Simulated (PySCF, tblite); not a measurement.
# C3H5Cl: deprotonation

Wanted: deprotonation for C3H5Cl (`C=CCCl`).

Computed with tblite 0.8.0 and PySCF 2.14.0 and routines of our own; the level stands in each step. Atoms count from 0.

## Step 1: The starting structure

9 atoms, charge 0, multiplicity 1; geometry from: start built from the parent or by distance geometry.

## Step 2: Geometry optimisation with GFN2-xTB

Job settings and geometry (Å):

```
{"job": {"kind": "relax", "xc": "GFN2-xTB", "basis": "xTB"}, "charge": 0, "multiplicity": 1}
C      1.411100    -0.332700    -0.000400
C      0.295300     0.461200    -0.073500
C     -1.081500    -0.062500    -0.114200
Cl    -2.011200     0.536300     1.273300
H      2.384400     0.107500     0.063400
H      1.314700    -1.411900     0.004400
H      0.433800     1.539000    -0.065300
H     -1.582700     0.329800    -1.012400
H     -1.136900    -1.154700    -0.125700
```

On the command line:

```sh
OMP_NUM_THREADS=1 python redox_run.py task.json out
```

This one command runs all jobs of the session in turn.

Log:

```text
step      E/eV     max force
  0    -366.78760    3.073
  1    -366.83244    2.546
  2    -366.87848    0.293
  3    -366.88202    0.144
  4    -366.88424    0.083
  5    -366.88470    0.066
  6    -366.88550    0.052
  7    -366.88564    0.039
  8    -366.88576    0.030
  9    -366.88585    0.034
 10    -366.88595    0.032
 11    -366.88602    0.031
 12    -366.88610    0.028
 13    -366.88617    0.024
 14    -366.88623    0.019
 15    -366.88628    0.020
 16    -366.88632    0.024
 17    -366.88635    0.018
 18    -366.88638    0.012
 19    -366.88640    0.012
 20    -366.88642    0.016
 21    -366.88645    0.018
 22    -366.88647    0.013
 23    -366.88649    0.012
 24    -366.88650    0.012
 25    -366.88652    0.017
 26    -366.88655    0.018
 27    -366.88657    0.019
 28    -366.88661    0.022
 29    -366.88665    0.032
 30    -366.88673    0.043
 31    -366.88681    0.042
 32    -366.88689    0.030
 33    -366.88694    0.022
 34    -366.88698    0.024
 35    -366.88704    0.028
 36    -366.88708    0.022
 37    -366.88710    0.013
 38    -366.88711    0.010
 39    -366.88711    0.009
```

Step by step: (not every step is listed)

| step | energy from step 0 (eV) | largest force (eV/Å) |
| --- | --- | --- |
| 0 | 0.0000 | 3.0726 |
| 1 | -0.0448 | 2.5464 |
| 2 | -0.0909 | 0.2927 |
| 3 | -0.0944 | 0.1443 |
| 4 | -0.0966 | 0.0832 |
| 5 | -0.0971 | 0.0656 |
| 6 | -0.0979 | 0.0522 |
| 7 | -0.0980 | 0.0390 |
| 8 | -0.0982 | 0.0295 |
| 10 | -0.0983 | 0.0316 |
| 12 | -0.0985 | 0.0279 |
| 14 | -0.0986 | 0.0192 |
| 16 | -0.0987 | 0.0235 |
| 18 | -0.0988 | 0.0118 |
| 20 | -0.0988 | 0.0160 |
| 22 | -0.0989 | 0.0135 |
| 24 | -0.0989 | 0.0124 |
| 26 | -0.0990 | 0.0181 |
| 28 | -0.0990 | 0.0222 |
| 30 | -0.0991 | 0.0426 |
| 32 | -0.0993 | 0.0299 |
| 34 | -0.0994 | 0.0242 |
| 35 | -0.0994 | 0.0280 |
| 36 | -0.0995 | 0.0216 |
| 37 | -0.0995 | 0.0130 |
| 38 | -0.0995 | 0.0099 |
| 39 | -0.0995 | 0.0085 |

Distances of close pairs at the start and the end, largest changes first:

| bond | before (Å) | after (Å) | change (Å) |
| --- | --- | --- | --- |
| C0–C1 | 1.371 | 1.321 | -0.051 |
| C2–Cl3 | 1.774 | 1.800 | +0.026 |
| C1–C2 | 1.474 | 1.487 | +0.013 |
| C2–H7 | 1.101 | 1.090 | -0.011 |
| C0–H4 | 1.070 | 1.076 | +0.006 |
| C0–H5 | 1.084 | 1.078 | -0.006 |
| C1–H6 | 1.087 | 1.081 | -0.005 |
| C2–H8 | 1.094 | 1.089 | -0.004 |

The end geometry stands in the next job.

## Step 3: Vibrational analysis with GFN2-xTB

Job settings and geometry (Å):

```
{"job": {"kind": "ir", "xc": "GFN2-xTB", "basis": "xTB"}, "charge": 0, "multiplicity": 1}
C      1.382137    -0.320550     0.022570
C      0.321824     0.458895    -0.086704
C     -1.073523    -0.050649    -0.149665
Cl    -1.976675     0.481217     1.313598
H      2.379163     0.081635     0.065534
H      1.295767    -1.393943     0.064937
H      0.424579     1.534873    -0.115525
H     -1.616034     0.359738    -1.001785
H     -1.110115    -1.139228    -0.163317
```

Log:

```text
mode    cm-1     km/mol
  1      79.6      0.34
  2     267.8      2.11
  3     403.2      1.60
  4     593.5      8.20
  5     739.2      1.73
  6     885.0      3.85
  7     907.1      8.71
  8     954.8      1.61
  9    1017.4     19.90
 10    1083.4      2.80
 11    1169.1      1.18
 12    1213.9     19.16
 13    1283.7      1.27
 14    1401.5      0.22
 15    1432.3      1.87
 16    1708.6      3.17
 17    2972.4      2.93
 18    2991.1      3.85
 19    3073.9     11.53
 20    3103.6     15.06
 21    3136.7     29.33
ZPE 181.939  H(298)-E 197.319  G(298)-E 108.351 kJ/mol  S 298.40 J/(mol K)
```

The strongest bands and the atoms that carry them (share of the mass-weighted mode):

| cm⁻¹ | km/mol | atoms |
| --- | --- | --- |
| 594 | 8.2 | C1 21 %, H4 21 %, Cl3 16 %, C2 15 % |
| 885 | 3.9 | H7 21 %, H8 19 %, C2 17 %, H5 12 % |
| 907 | 8.7 | H4 53 %, C0 17 % |
| 1017 | 19.9 | H6 49 %, H5 40 % |
| 1214 | 19.2 | H8 46 %, H7 32 %, C2 12 % |
| 3074 | 11.5 | H6 90 % |
| 3104 | 15.1 | H5 73 %, H4 21 % |
| 3137 | 29.3 | H4 71 %, H5 18 % |

## Step 4: Optimising the geometry at PBE0-D3(BJ)/ma-def2-SVP

The job, as its differences from that of step 3:

```diff
@@ -1,2 +1,2 @@
-{"job": {"kind": "ir", "xc": "GFN2-xTB", "basis": "xTB"}, "charge": 0, "multiplicity": 1}
+{"job": {"xc": "PBE0", "basis": "ma-def2-SVP", "d3": "d3bj", "grid": 1, "kind": "geom"}, "charge": 0, "multiplicity": 1}
 C      1.382137    -0.320550     0.022570
```

Log:

```text
step   0  E = -576.98735101  max force = 0.014236
step   1  E = -576.98840632  max force = 0.002390
step   2  E = -576.98842309  max force = 0.000199
step   3  E = -576.98842409  max force = 0.000132
optimisation converged
```

Wall time 11 s (1 thread of Arm Neoverse V1, shared host).

Along the way:

| step | energy from step 0 (eV) | largest force component (eV/Å) |
| --- | --- | --- |
| 0 | 0.0000 | 0.7320 |
| 1 | -0.0287 | 0.1229 |
| 2 | -0.0292 | 0.0102 |
| 3 | -0.0292 | 0.0068 |

Close pairs (by a distance rule), those that changed most:

| bond | before (Å) | after (Å) | change (Å) |
| --- | --- | --- | --- |
| C0–H5 | 1.078 | 1.095 | +0.017 |
| C0–H4 | 1.076 | 1.093 | +0.017 |
| C1–H6 | 1.081 | 1.096 | +0.015 |
| C0–C1 | 1.321 | 1.335 | +0.014 |
| C2–H7 | 1.090 | 1.099 | +0.009 |
| C2–H8 | 1.089 | 1.098 | +0.009 |
| C2–Cl3 | 1.800 | 1.805 | +0.005 |
| C1–C2 | 1.487 | 1.487 | -0.000 |

The end geometry stands in the next job.

| at the end point | value |
| --- | --- |
| point group (found at 0.08 Å tolerance) | C1 |
| rotational constants (GHz, main isotopes) | 21.549, 2.785, 2.703 |
| dipole moment (D) | 2.12 |

## Step 5: Harmonic vibrations (C3H5Cl): PBE0-D3(BJ)/ma-def2-SVP

Job settings and geometry (Å):

```
{"job": {"xc": "PBE0", "basis": "ma-def2-SVP", "d3": "d3bj", "grid": 2, "kind": "hessian"}, "charge": 0, "multiplicity": 1}
C      1.393757    -0.324900     0.007648
C      0.318208     0.461976    -0.064141
C     -1.076236    -0.050004    -0.126344
Cl    -2.046121     0.517273     1.285759
H      2.403493     0.092482     0.031548
H      1.304619    -1.415439     0.043701
H      0.434460     1.551656    -0.086322
H     -1.607107     0.320279    -1.014758
H     -1.110603    -1.147291    -0.117667
```

Log:

```text
coarse grid: 7984 points
cycle   1  E = -576.9066854685  dE =  2.211e-01  |g| = 2.503e-01  |ddm| = 3.148e+00
cycle   2  E = -576.9077267733  dE = -1.041e-03  |g| = 2.581e-01  |ddm| = 7.421e-01
cycle   3  E = -576.9249815451  dE = -1.725e-02  |g| = 4.642e-02  |ddm| = 3.638e-01
cycle   4  E = -576.9254205035  dE = -4.390e-04  |g| = 2.398e-02  |ddm| = 6.722e-02
cycle   5  E = -576.9255659830  dE = -1.455e-04  |g| = 5.924e-03  |ddm| = 2.973e-02
cycle   6  E = -576.9255744351  dE = -8.452e-06  |g| = 1.024e-03  |ddm| = 7.101e-03
final grid: 72232 points
cycle   7  E = -576.9884192391  dE = -1.483e-05  |g| = 4.860e-03  |ddm| = 2.441e-02
cycle   8  E = -576.9884169236  dE =  2.315e-06  |g| = 5.725e-03  |ddm| = 1.167e-02
cycle   9  E = -576.9884257210  dE = -8.797e-06  |g| = 1.067e-03  |ddm| = 7.425e-03
cycle  10  E = -576.9884260162  dE = -2.952e-07  |g| = 1.687e-04  |ddm| = 1.410e-03
cycle  11  E = -576.9884260235  dE = -7.347e-09  |g| = 4.551e-05  |ddm| = 3.306e-04
cycle  12  E = -576.9884260241  dE = -5.407e-10  |g| = 1.397e-05  |ddm| = 7.361e-05
cycle  13  E = -576.9884260241  dE = -4.343e-11  |g| = 2.726e-06  |ddm| = 1.920e-05
converged SCF energy = -576.9884260241

mode    cm-1
  1     107.7
  2     286.1
  3     403.8
  4     609.4
  5     762.4
  6     896.3
  7     958.4
  8     960.6
  9    1021.7
 10    1113.2
 11    1218.5
 12    1265.9
 13    1308.3
 14    1421.3
 15    1460.1
 16    1735.1
 17    3105.2
 18    3162.4
 19    3178.5
 20    3193.0
 21    3268.6
ZPE 188.031  H(298)-E 203.094  G(298)-E 114.683 kJ/mol  S 296.53 J/(mol K)
```

Wall time 2 min (1 thread of Arm Neoverse V1, shared host); peak memory 1.5 GiB.

Zero-point energy 188.03 kJ/mol (xTB gave 181.94).

## Step 6: Single point (C3H5Cl): wB97X-D3(BJ)/ma-def2-TZVP

Geometry: PBE0-D3(BJ)/ma-def2-SVP.

The job, as its differences from that of step 5:

```diff
@@ -1,2 +1,2 @@
-{"job": {"xc": "PBE0", "basis": "ma-def2-SVP", "d3": "d3bj", "grid": 2, "kind": "hessian"}, "charge": 0, "multiplicity": 1}
+{"job": {"kind": "sp", "xc": "wB97X", "basis": "ma-def2-TZVP", "d3": "d3bj", "grid": 2}, "charge": 0, "multiplicity": 1}
 C      1.393757    -0.324900     0.007648
```

Log:

```text
coarse grid: 7984 points
cycle   1  E = -577.6082598690  dE =  3.738e-01  |g| = 3.264e-01  |ddm| = 2.044e+00
cycle   2  E = -577.6240715506  dE = -1.581e-02  |g| = 2.826e-01  |ddm| = 5.406e-01
cycle   3  E = -577.6416199168  dE = -1.755e-02  |g| = 3.271e-02  |ddm| = 2.143e-01
cycle   4  E = -577.6419550130  dE = -3.351e-04  |g| = 1.735e-02  |ddm| = 5.524e-02
cycle   5  E = -577.6420359161  dE = -8.090e-05  |g| = 5.446e-03  |ddm| = 1.977e-02
cycle   6  E = -577.6420460627  dE = -1.015e-05  |g| = 1.222e-03  |ddm| = 9.980e-03
cycle   7  E = -577.6420468167  dE = -7.540e-07  |g| = 4.500e-04  |ddm| = 4.217e-03
final grid: 72232 points
cycle   8  E = -577.6291968146  dE = -3.250e-05  |g| = 4.784e-03  |ddm| = 3.659e-02
cycle   9  E = -577.6291985273  dE = -1.713e-06  |g| = 2.232e-03  |ddm| = 4.794e-03
cycle  10  E = -577.6291990892  dE = -5.619e-07  |g| = 1.732e-04  |ddm| = 1.605e-03
cycle  11  E = -577.6291990989  dE = -9.688e-09  |g| = 8.063e-05  |ddm| = 3.341e-04
converged SCF energy = -577.6291990989
```

Wall time 8.3 s (1 thread of Arm Neoverse V1, shared host); peak memory 0.6 GiB.

Orbitals, density, ELF and potential are computed afterwards from the orbital file.

Frontier orbitals at wB97X/ma-def2-TZVP, with the share of their density that lies nearest to each atom:

| orbital | energy (eV) | lies on |
| --- | --- | --- |
| HOMO | -10.34 | C0, C1 about 34 % each; Cl3 14 % |
| LUMO | 1.16 | H4, H5, H8 about 21 % each; H7 17 %; H6 10 % |

ELF in a plane through or near 7 of the atoms.

Ten even steps from '0' (0.00) to '9' (1.00):
```
0000000000000000000000000000
0000000000000000000000000000
0000000000000000000000000000
0000000000024540000000000000
0000000000189994000000000000
0000000000199996000121100000
0000046410189995000244310000
0000499971158983101355531000
0002899995462346434456642000
0002899993285168546555542000
0000488886667576225434432000
0000012468853137775211210000
0000001699983039997100000000
0000001899993049998100000000
0000000799971039998100000000
0000000258720006874000000000
0000000000000000000000000000
0000000000000000000000000000
0000000000000000000000000000
0000000000000000000000000000
```
The map spans 9.9 Å across and 8.4 Å up, centred on the molecule. Atoms in the plane (x, y in Å): C0 (-1.4, -0.2), C1 (-0.3, 0.5), C2 (1.1, -0.2), H4 (-2.4, 0.4), H5 (-1.5, -1.2), H6 (-0.2, 1.6), H8 (1.0, -1.3).

log10 of the density (e/Å³) in the same plane.

Ten even steps from '0' (-4.0) to '9' (1.7):
```
0000000000000000000000000000
0000000000000000000000000000
0000000000111111100000000000
0000000001223332211111100000
0000000112344443322222211000
0000112223455654433333321100
0001233444466765444444332110
0012344555567765555555433210
0012356666677876666665543211
0012356777777777776665543211
0012345679977667877655443211
0002244567766566776554432211
0001234567765556766543322100
0000123456655456665432211000
0000022345544344544322110000
0000011233333233333211000000
0000000122221112222100000000
0000000000000000100000000000
0000000000000000000000000000
0000000000000000000000000000
```
The map spans 9.9 Å across and 8.4 Å up, centred on the molecule. Atoms in the plane (x, y in Å): C0 (-1.4, -0.2), C1 (-0.3, 0.5), C2 (1.1, -0.2), H4 (-2.4, 0.4), H5 (-1.5, -1.2), H6 (-0.2, 1.6), H8 (1.0, -1.3).

On the surface of density 0.002 e/bohr³ the electrostatic potential runs from -0.79 V near Cl3 to 1.13 V near H8.

## Step 7: Optimising the geometry with GFN2-xTB

This step treats C₃H₄Cl−, `[CH2-]/C=C/Cl`.

Job settings and geometry (Å):

```
{"job": {"kind": "relax", "xc": "GFN2-xTB", "basis": "xTB"}, "charge": -1, "multiplicity": 1}
C      1.410000    -0.331000     0.002400
C      0.307500     0.470600    -0.087200
C     -1.058800    -0.057600    -0.123200
Cl    -2.048600     0.531900     1.265200
H      2.400300     0.088600     0.042900
H      1.293600    -1.417200     0.034900
H      0.434900     1.557500    -0.097300
H     -1.099200    -1.138300    -0.112600
```

Log:

```text
step      E/eV     max force
  0    -357.02047    1.863
  1    -357.09014    0.761
  2    -357.11573    0.642
  3    -357.14719    0.431
  4    -357.15937    0.413
  5    -357.17988    0.471
  6    -357.20999    0.835
  7    -357.25392    1.126
  8    -357.29600    1.000
  9    -357.33057    0.531
 10    -357.35122    0.321
 11    -357.35868    0.282
 12    -357.36744    0.275
 13    -357.37662    0.306
 14    -357.38444    0.261
 15    -357.38834    0.173
 16    -357.39091    0.137
 17    -357.39405    0.175
 18    -357.39759    0.221
 19    -357.40137    0.200
 20    -357.40478    0.161
 21    -357.40736    0.159
 22    -357.40941    0.135
 23    -357.41111    0.111
 24    -357.41209    0.084
 25    -357.41275    0.082
 26    -357.41338    0.076
 27    -357.41396    0.071
 28    -357.41437    0.048
 29    -357.41454    0.032
 30    -357.41461    0.025
 31    -357.41466    0.021
 32    -357.41471    0.022
 33    -357.41475    0.021
 34    -357.41479    0.021
 35    -357.41484    0.023
 36    -357.41490    0.022
 37    -357.41494    0.013
 38    -357.41496    0.010
 39    -357.41497    0.008
```

The steps of the relaxation: (not every step is listed)

| step | energy from step 0 (eV) | largest force (eV/Å) |
| --- | --- | --- |
| 0 | 0.0000 | 1.8629 |
| 1 | -0.0697 | 0.7612 |
| 2 | -0.0953 | 0.6416 |
| 3 | -0.1267 | 0.4312 |
| 4 | -0.1389 | 0.4127 |
| 5 | -0.1594 | 0.4714 |
| 6 | -0.1895 | 0.8352 |
| 7 | -0.2335 | 1.1260 |
| 8 | -0.2755 | 0.9997 |
| 10 | -0.3308 | 0.3214 |
| 12 | -0.3470 | 0.2746 |
| 14 | -0.3640 | 0.2605 |
| 16 | -0.3704 | 0.1369 |
| 18 | -0.3771 | 0.2212 |
| 20 | -0.3843 | 0.1608 |
| 22 | -0.3889 | 0.1349 |
| 24 | -0.3916 | 0.0843 |
| 26 | -0.3929 | 0.0759 |
| 28 | -0.3939 | 0.0476 |
| 30 | -0.3941 | 0.0253 |
| 32 | -0.3942 | 0.0220 |
| 34 | -0.3943 | 0.0210 |
| 35 | -0.3944 | 0.0225 |
| 36 | -0.3944 | 0.0221 |
| 37 | -0.3945 | 0.0128 |
| 38 | -0.3945 | 0.0102 |
| 39 | -0.3945 | 0.0082 |

Close pairs (by a distance rule), those that changed most:

| bond | before (Å) | after (Å) | change (Å) |
| --- | --- | --- | --- |
| C1–C2 | 1.465 | 1.394 | -0.072 |
| C0–H5 | 1.093 | 1.081 | -0.012 |
| C0–C1 | 1.366 | 1.360 | -0.006 |
| C2–H7 | 1.082 | 1.088 | +0.006 |
| C0–H4 | 1.076 | 1.081 | +0.005 |
| C1–H6 | 1.094 | 1.091 | -0.003 |
| C2–Cl3 | 1.804 | 1.803 | -0.001 |

The end geometry stands in the next job.

## Step 8: Vibrational analysis with GFN2-xTB

Job settings and geometry (Å):

```
{"job": {"kind": "ir", "xc": "GFN2-xTB", "basis": "xTB"}, "charge": -1, "multiplicity": 1}
C      1.470636    -0.334971    -0.059101
C      0.313257     0.354273     0.125999
C     -0.981705    -0.145680     0.002481
Cl    -2.272961     0.826646     0.801998
H      2.420291     0.167544    -0.181683
H      1.473825    -1.405308    -0.212720
H      0.396543     1.436570     0.237235
H     -1.180193    -1.194496     0.210843
```

Log:

```text
mode    cm-1     km/mol
  1     182.4     11.85
  2     241.0      7.03
  3     393.7      1.39
  4     504.5    157.38
  5     586.1     78.23
  6     600.3     20.13
  7     763.0     18.09
  8     963.5      5.76
  9     991.2      1.49
 10    1198.1     71.39
 11    1247.0      1.67
 12    1301.9     22.32
 13    1455.1     71.27
 14    1623.2    229.23
 15    2943.7     78.62
 16    2946.8    139.64
 17    3021.6    222.40
 18    3034.5    171.40
ZPE 143.538  H(298)-E 159.159  G(298)-E 70.904 kJ/mol  S 296.01 J/(mol K)
```

The strongest bands and the atoms that carry them (share of the mass-weighted mode):

| cm⁻¹ | km/mol | atoms |
| --- | --- | --- |
| 504 | 157.4 | H4 36 %, C0 17 %, H7 16 %, H5 13 % |
| 586 | 78.2 | H5 31 %, C2 26 %, H7 24 % |
| 1198 | 71.4 | H7 77 % |
| 1623 | 229.2 | C1 54 %, C0 29 % |
| 2944 | 78.6 | H6 86 % |
| 2947 | 139.6 | H7 87 % |
| 3022 | 222.4 | H4 90 % |
| 3034 | 171.4 | H5 92 % |

## Step 9: Optimising the geometry at PBE0-D3(BJ)/ma-def2-SVP

This step treats C₃H₄Cl−, `[CH2-]/C=C/Cl`.

The job, as its differences from that of step 8:

```diff
@@ -1,2 +1,2 @@
-{"job": {"kind": "ir", "xc": "GFN2-xTB", "basis": "xTB"}, "charge": -1, "multiplicity": 1}
+{"job": {"xc": "PBE0", "basis": "ma-def2-SVP", "d3": "d3bj", "grid": 1, "kind": "geom"}, "charge": -1, "multiplicity": 1}
 C      1.470636    -0.334971    -0.059101
```

Log:

```text
step   0  E = -576.37187310  max force = 0.018109
step   1  E = -576.37412852  max force = 0.002149
step   2  E = -576.37425873  max force = 0.001170
step   3  E = -576.37430651  max force = 0.000786
step   4  E = -576.37431819  max force = 0.000354
optimisation converged
```

Wall time 12 s (1 thread of Arm Neoverse V1, shared host).

Step by step:

| step | energy from step 0 (eV) | largest force component (eV/Å) |
| --- | --- | --- |
| 0 | 0.0000 | 0.9312 |
| 1 | -0.0614 | 0.1105 |
| 2 | -0.0649 | 0.0602 |
| 3 | -0.0662 | 0.0404 |
| 4 | -0.0665 | 0.0182 |

Distances of close pairs at the start and the end, largest changes first:

| bond | before (Å) | after (Å) | change (Å) |
| --- | --- | --- | --- |
| C0–C1 | 1.360 | 1.389 | +0.030 |
| C0–H5 | 1.081 | 1.096 | +0.015 |
| C0–H4 | 1.081 | 1.094 | +0.012 |
| C1–H6 | 1.091 | 1.102 | +0.011 |
| C2–H7 | 1.088 | 1.093 | +0.005 |
| C2–Cl3 | 1.803 | 1.802 | -0.001 |
| C1–C2 | 1.394 | 1.393 | -0.000 |

The end geometry stands in the next job.

| at the end point | value |
| --- | --- |
| point group (found at 0.08 Å tolerance) | C1 |
| rotational constants (GHz, main isotopes) | 40.865, 2.531, 2.401 |

## Step 10: Harmonic vibrations (C₃H₄Cl−, [CH2-]/C=C/Cl, multiplicity 1): PBE0-D3(BJ)/ma-def2-SVP

Job settings and geometry (Å):

```
{"job": {"xc": "PBE0", "basis": "ma-def2-SVP", "d3": "d3bj", "grid": 2, "kind": "hessian"}, "charge": -1, "multiplicity": 1}
C      1.508069    -0.353508    -0.072985
C      0.304871     0.318712     0.102802
C     -1.009348    -0.143243     0.079656
Cl    -2.287925     0.904189     0.797240
H      2.443861     0.204472    -0.167651
H      1.551569    -1.437788    -0.227831
H      0.391402     1.407946     0.245218
H     -1.284733    -1.194916     0.188357
```

Log:

```text
coarse grid: 7368 points
cycle   1  E = -576.2436236504  dE =  2.349e-01  |g| = 4.379e-01  |ddm| = 3.295e+00
cycle   2  E = -576.2041556942  dE =  3.947e-02  |g| = 5.870e-01  |ddm| = 2.678e+00
cycle   3  E = -576.3097888954  dE = -1.056e-01  |g| = 6.681e-02  |ddm| = 1.704e+00
cycle   4  E = -576.3108287006  dE = -1.040e-03  |g| = 3.458e-02  |ddm| = 1.954e-01
cycle   5  E = -576.3111173538  dE = -2.887e-04  |g| = 1.560e-02  |ddm| = 8.089e-02
cycle   6  E = -576.3111842474  dE = -6.689e-05  |g| = 1.885e-03  |ddm| = 2.817e-02
cycle   7  E = -576.3111851621  dE = -9.146e-07  |g| = 6.485e-04  |ddm| = 9.390e-03
final grid: 66864 points
cycle   8  E = -576.3743131959  dE = -1.006e-05  |g| = 5.099e-03  |ddm| = 3.387e-02
cycle   9  E = -576.3743083626  dE =  4.833e-06  |g| = 6.543e-03  |ddm| = 2.131e-02
cycle  10  E = -576.3743209772  dE = -1.261e-05  |g| = 6.345e-04  |ddm| = 1.198e-02
cycle  11  E = -576.3743210795  dE = -1.023e-07  |g| = 1.537e-04  |ddm| = 1.187e-03
cycle  12  E = -576.3743210850  dE = -5.491e-09  |g| = 7.166e-05  |ddm| = 3.705e-04
cycle  13  E = -576.3743210866  dE = -1.549e-09  |g| = 1.184e-05  |ddm| = 1.745e-04
cycle  14  E = -576.3743210866  dE = -3.899e-11  |g| = 4.263e-06  |ddm| = 4.539e-05
converged SCF energy = -576.3743210866

mode    cm-1
  1     128.2
  2     248.1
  3     414.7
  4     433.8
  5     469.1
  6     619.2
  7     743.9
  8     963.1
  9     981.6
 10    1202.9
 11    1232.1
 12    1254.7
 13    1433.6
 14    1593.9
 15    3103.0
 16    3135.2
 17    3208.5
 18    3229.0
ZPE 145.912  H(298)-E 162.062  G(298)-E 72.615 kJ/mol  S 300.01 J/(mol K)
```

Wall time 87 s (1 thread of Arm Neoverse V1, shared host); peak memory 1.4 GiB.

Zero-point energy 145.91 kJ/mol (xTB gave 143.54).

## Step 11: Single point (C₃H₄Cl−, [CH2-]/C=C/Cl, multiplicity 1): wB97X-D3(BJ)/ma-def2-TZVP

Geometry: PBE0-D3(BJ)/ma-def2-SVP.

The job, as its differences from that of step 10:

```diff
@@ -1,2 +1,2 @@
-{"job": {"xc": "PBE0", "basis": "ma-def2-SVP", "d3": "d3bj", "grid": 2, "kind": "hessian"}, "charge": -1, "multiplicity": 1}
+{"job": {"kind": "sp", "xc": "wB97X", "basis": "ma-def2-TZVP", "d3": "d3bj", "grid": 2}, "charge": -1, "multiplicity": 1}
 C      1.508069    -0.353508    -0.072985
```

Log:

```text
coarse grid: 7368 points
cycle   1  E = -576.9721726625  dE =  3.153e-01  |g| = 3.575e-01  |ddm| = 2.111e+00
cycle   2  E = -577.0011846799  dE = -2.901e-02  |g| = 2.692e-01  |ddm| = 8.488e-01
cycle   3  E = -577.0179228515  dE = -1.674e-02  |g| = 4.509e-02  |ddm| = 2.368e-01
cycle   4  E = -577.0186145726  dE = -6.917e-04  |g| = 2.707e-02  |ddm| = 1.168e-01
cycle   5  E = -577.0188522442  dE = -2.377e-04  |g| = 6.615e-03  |ddm| = 7.466e-02
cycle   6  E = -577.0188879848  dE = -3.574e-05  |g| = 3.387e-03  |ddm| = 4.513e-02
cycle   7  E = -577.0188962069  dE = -8.222e-06  |g| = 1.172e-03  |ddm| = 3.077e-02
final grid: 66864 points
cycle   8  E = -577.0063134967  dE = -2.929e-05  |g| = 4.856e-03  |ddm| = 4.596e-02
cycle   9  E = -577.0063157937  dE = -2.297e-06  |g| = 2.411e-03  |ddm| = 1.931e-02
cycle  10  E = -577.0063166158  dE = -8.221e-07  |g| = 3.290e-04  |ddm| = 9.394e-03
cycle  11  E = -577.0063168003  dE = -1.845e-07  |g| = 1.909e-04  |ddm| = 1.240e-02
cycle  12  E = -577.0063168657  dE = -6.544e-08  |g| = 1.137e-04  |ddm| = 8.745e-03
cycle  13  E = -577.0063168905  dE = -2.475e-08  |g| = 4.161e-05  |ddm| = 7.711e-03
cycle  14  E = -577.0063168935  dE = -3.021e-09  |g| = 9.452e-06  |ddm| = 3.692e-03
converged SCF energy = -577.0063168935
```

It took 9 s on 1 thread of Arm Neoverse V1, shared host; peak memory 0.59 GiB.

(Part 1 of 2 ends here.)
